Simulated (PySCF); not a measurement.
Gas-phase reaction: 2 Al(CH3)3 + 2 HCHO (formaldehyde) ⇌ 2 Al(CH3)2OH + C4H8 (trans-2-butene)

Computed with PySCF and rigid-rotor harmonic-oscillator thermochemistry at 1 bar. † marks an energy on the PBE0/def2-TZVP geometry and frequencies; other levels use their own. MP2 freezes the core. 6-31G* has spherical d functions here. All species are closed-shell singlets. B3LYP is the form with VWN-RPA correlation. Methyl groups turn as free rotors in Al(CH3)3, Al(CH3)2OH. Al(CH3)2OH: computed as isolated molecules; such fragments, hydroxides, amides, oligomers or adducts are transient or little studied in the gas. MP2 isn't extrapolated to the basis-set limit; its ΔH°(298 K) is -397.6 kJ in def2-SVP and -430.9 kJ in def2-TZVPP. The harmonic model lacks anharmonicity and excited electronic states, which grow with temperature; levels with a mode under 35 cm⁻¹ are left out. Internal rotation in C4H8 (trans-2-butene) is treated as a harmonic vibration of one conformer, which makes the entropy rough.

```
level               ΔE electronic, kJ  ΔH°(298 K), kJ  ΔS°(298 K), J/K  ΔG°(2500 K), kJ
------------------  -----------------  --------------  ---------------  ---------------
B3LYP/def2-TZVP†                 -413            -387             -151              -61
BLYP/def2-TZVP†                  -389            -362             -151              -36
HF/6-31G*                        -370            -345             -152              -19
HF/def2-TZVP†                    -407            -381             -151              -55
M06-2X/def2-TZVP†                -447            -420             -151              -94
MP2/def2-SVP†                    -424            -398             -151              -72
MP2/def2-TZVPP†                  -458            -431             -151             -105
PBE0/def2-TZVP                   -430            -404             -151              -78
LDA/def2-TZVP†                   -481            -455             -151             -129
ωB97M-V/def2-TZVP†               -430            -403             -151              -77
```
ΔH° is lowest at LDA/def2-TZVP† and highest at HF/6-31G*. No reference value is set beside these.
